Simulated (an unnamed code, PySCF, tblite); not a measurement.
Energy landscape of CH2, singlet (an excited state: the ground state is a triplet): symmetric bend, bond length relaxed. Scanned: H-C-H angle. Other coordinates (C-H bond length) were minimised at PBE0/def2-TZVP. Each profile is relative to its own lowest point.

```json
[
 {"a / °": "172.39", "A": "20.1", "B": "—", "C": "34.1"},
 {"a / °": "165.21", "A": "19.4", "B": "—", "C": "31.8"},
 {"a / °": "156.68", "A": "17.8", "B": "—", "C": "27.6"},
 {"a / °": "148.54", "A": "15.2", "B": "—", "C": "22.4"},
 {"a / °": "138.18", "A": "10.2", "B": "—", "C": "15.3"},
 {"a / °": "133.16", "A": "7.6", "B": "—", "C": "11.9"},
 {"a / °": "125.13", "A": "4.0", "B": "8.7", "C": "7.0"},
 {"a / °": "115.66", "A": "1.0", "B": "3.8", "C": "2.6"},
 {"a / °": "107.81", "A": "0.0", "B": "1.1", "C": "0.4"},
 {"a / °": "98.19", "A": "0.9", "B": "0.0", "C": "0.0"},
 {"a / °": "90.65", "A": "3.6", "B": "1.2", "C": "1.6"},
 {"a / °": "84.58", "A": "7.2", "B": "3.5", "C": "4.3"},
 {"a / °": "77.18", "A": "13.5", "B": "8.2", "C": "9.3"},
 {"a / °": "66.65", "A": "26.3", "B": "18.5", "C": "19.8"},
 {"a / °": "60", "A": "36.7", "B": "27.2", "C": "28.6"}
]
```

Energies in kcal/mol.

Problem. Match the curves with the methods GFN2-xTB, 300 K electronic temperature (tblite 0.5.0); the unnamed code with MP2 on RHF/aug-cc-pVDZ, frozen core; PySCF with restricted BP86/6-31G*, spherical d.

Solution. A is GFN2-xTB; B is RKS-BP86/6-31G*; C is MP2/aug-cc-pVDZ.

A dash means that the run gave no value there, or that the column was ended at a point which the program doubted or which failed a test of continuity chosen for this set; such a test can also cut sound points.

The scan ran from 180.0 to 60.0; beyond the range shown the relaxed coordinates jump or full CI changes its symmetry label.
